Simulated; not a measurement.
The gradient vanishes at this geometry of [formaldehyde]+.

```xyz
4

C     -0.0039     0.0006     0.0000
O      1.1675    -0.2051    -0.0065
H     -0.7500    -0.8542    -0.0119
H     -0.4137     1.0587     0.0184
```
Charge +1, spin multiplicity 2.

A frequency calculation with PBE/def2-TZVP, unrestricted follows. What does it show?

Minimum. Harmonic wavenumbers (cm⁻¹): 786, 1000, 1172, 1722, 2655, 2701. No other multiplicity that converged ends lower. At this point <S²> = 0.75.
